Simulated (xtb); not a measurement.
**CH3AlN− ([Al(CN)H3]-): GFN2-xTB**

What is the energy change on altering one bond length of CH3AlN− ([Al(CN)H3]-) at GFN2-xTB? 

Program for the calculation: xtb 6.7.1.

**1. The system as given**

CH3AlN−: 6 atoms, total charge -1, spin state singlet. As SMILES, `[H][Al-]([H])([H])[C]#N`. Geometry: a GFN2-xTB relaxation, a rough one for these elements and not checked as a minimum.

Bond lengths: Al1–C2 2.026 Å, C2–N3 1.159 Å, Al1–H4 1.614 Å, Al1–H5 1.616 Å, Al1–H6 1.614 Å. Angles: Al1–C2–N3 178.7°, C2–Al1–H4 107.8°, C2–Al1–H5 108.1°, C2–Al1–H6 107.8°, H4–Al1–H5 111.0°, H4–Al1–H6 111.0°, H5–Al1–H6 111.0°.

**2. Energy and forces at GFN2-xTB**

File start.xyz:

```xyz
6

Al    -0.00694     0.00791    -0.62042
C      0.00357    -0.00841     1.40544
N      0.02937    -0.03369     2.56376
H      1.52725     0.02260    -1.12107
H     -0.78689     1.33666    -1.10719
H     -0.76637    -1.32508    -1.12053
```

The run is started by

```console
$ xtb start.xyz --gfn 2 --json -c -1 -u 0 --grad > run.log 2> xtb.err
```

The log of the run:

```text
* xtb version 6.7.1
[...]
          :  # basis functions                  21          :
[...]
          :  # electrons                        16          :
[...]
          :  Hamiltonian                  GFN2-xTB          :
[...]
          :  net charge                         -1          :
          :  unpaired electrons                  0          :
[...]
   *** convergence criteria satisfied after 13 iterations ***
[...]
         ::                     SUMMARY                     ::
         :::::::::::::::::::::::::::::::::::::::::::::::::::::
         :: total energy              -7.864135092670 Eh    ::
         :: gradient norm              0.000814775161 Eh/a0 ::
         :: HOMO-LUMO gap              4.199883095767 eV    ::
         ::.................................................::
         :: SCC energy                -7.976077965800 Eh    ::
         :: -> isotropic ES            0.135896013409 Eh    ::
         :: -> anisotropic ES          0.008545004739 Eh    ::
         :: -> anisotropic XC          0.014794342952 Eh    ::
         :: -> dispersion             -0.004662584141 Eh    ::
         :: repulsion energy           0.111942873129 Eh    ::
         :: add. restraining           0.000000000000 Eh    ::
         :: total charge              -1.000000000000 e     ::
         :::::::::::::::::::::::::::::::::::::::::::::::::::::
[...]
         8        2.0000           -0.2060752              -5.6076 (HOMO)
         9                         -0.0517323              -1.4077 (LUMO)
[...]
     #   Z          covCN         q      C6AA      α(0)
     1  13 Al       3.414     0.283    95.294    19.892
     2   6 C        1.742    -0.032    32.172     9.175
     3   7 N        0.911    -0.341    28.777     7.758
     4   1 H        0.861    -0.303    23.200     7.545
     5   1 H        0.860    -0.304    23.356     7.571
     6   1 H        0.861    -0.303    23.217     7.548
[...]
     #   Z sym  total        # sym  WBO       # sym  WBO       # sym  WBO
 ---------------------------------------------------------------------------
     1  13 Al   3.409 --     4 H    0.842     6 H    0.842     5 H    0.842
                             2 C    0.767     3 N    0.116
     2   6 C    3.686 --     3 N    2.866     1 Al   0.767
     3   7 N    2.988 --     2 C    2.866     1 Al   0.116
     4   1 H    0.908 --     1 Al   0.842
     5   1 H    0.908 --     1 Al   0.842
     6   1 H    0.908 --     1 Al   0.842
 ---------------------------------------------------------------------------
[...]
molecular dipole:
                 x           y           z       tot (Debye)
 q only:       -0.007       0.005      -0.152
   full:       -0.010       0.009      -0.403       1.024
molecular quadrupole (traceless):
[...]
          | TOTAL ENERGY               -7.864135092670 Eh   |
          | GRADIENT NORM               0.000814775161 Eh/α |
          | HOMO-LUMO GAP               4.199883095767 eV   |
           -------------------------------------------------
[...]
```

Standard error:

```text
normal termination of xtb
```

It took 0.074 s on 1 thread of AMD EPYC, shared host.

**3. The distorted shape**

File mol.coord:

```
$coord
     -0.020427939407      0.022113575110     -1.500729781324  al
     -0.000566917837     -0.008726755244      2.327590785511  c
      0.055501256280     -0.063664873139      4.844804249271  n
      2.878770983732      0.049873651881     -2.446821165618  h
     -1.494319830309      2.533087163207     -2.420591767008  h
     -1.455542650232     -2.496872451755     -2.445800713510  h
$end
```

The run is started by

```console
$ xtb -c -1 --grad --gfn2 -- mol.coord > mol.out
```

The log of the run (excerpt; [...] marks lines left out):

```text
* xtb version 6.7.1
[...]
          :  # basis functions                  21          :
[...]
          :  # electrons                        16          :
[...]
          :  Hamiltonian                  GFN2-xTB          :
[...]
          :  net charge                         -1          :
          :  unpaired electrons                  0          :
[...]
   *** convergence criteria satisfied after 14 iterations ***
[...]
         ::                     SUMMARY                     ::
         :::::::::::::::::::::::::::::::::::::::::::::::::::::
         :: total energy              -7.819009302163 Eh    ::
         :: gradient norm              0.317755627965 Eh/a0 ::
         :: HOMO-LUMO gap              3.224966013216 eV    ::
         ::.................................................::
         :: SCC energy                -7.865347031688 Eh    ::
         :: -> isotropic ES            0.132838144705 Eh    ::
         :: -> anisotropic ES          0.009464049736 Eh    ::
         :: -> anisotropic XC          0.015814157976 Eh    ::
         :: -> dispersion             -0.004491270196 Eh    ::
         :: repulsion energy           0.046337729524 Eh    ::
         :: add. restraining           0.000000000000 Eh    ::
         :: total charge              -1.000000000000 e     ::
         :::::::::::::::::::::::::::::::::::::::::::::::::::::
[...]
         8        2.0000           -0.2203992              -5.9974 (HOMO)
         9                         -0.1018839              -2.7724 (LUMO)
[...]
molecular dipole:
                 x           y           z       tot (Debye)
 q only:       -0.003       0.002      -0.065
   full:       -0.007       0.006      -0.320       0.814
molecular quadrupole (traceless):
[...]
          | TOTAL ENERGY               -7.819009302163 Eh   |
          | GRADIENT NORM               0.317755627965 Eh/α |
          | HOMO-LUMO GAP               3.224966013216 eV   |
           -------------------------------------------------
[...]
```

Standard error:

```text
normal termination of xtb
```

It took 0.092 s on 1 thread of AMD EPYC, shared host.

**4. Summary of results**

Level: GFN2-xTB.

```
                                                         quantity          value
                                        first shape: total energy    -7.86414 Eh
                                         first shape: HOMO energy       -5.61 eV
                                         first shape: LUMO energy       -1.41 eV
                                       first shape: HOMO–LUMO gap        4.20 eV
                                   first shape: dispersion energy  -12.24 kJ/mol
                            first shape: largest force on an atom     0.028 eV/Å
                      first shape: mean polarisability (D4 model)     59.5 bohr³
                                    distorted shape: total energy    -7.81901 Eh
                                     distorted shape: HOMO energy       -6.00 eV
                                     distorted shape: LUMO energy       -2.77 eV
                                   distorted shape: HOMO–LUMO gap        3.22 eV
                               distorted shape: dispersion energy  -11.79 kJ/mol
                        distorted shape: largest force on an atom    11.566 eV/Å
                  distorted shape: mean polarisability (D4 model)     59.1 bohr³
energy change with the C2–N3 bond stretched from 1.159 to 1.333 Å       1.228 eV
```

What this shows: With the C2–N3 bond stretched from 1.159 to 1.333 Å the energy rises by 1.23 eV (28 kcal/mol). Mulliken charges (distorted shape) run from -0.35 on N3 to +0.29 on Al1.
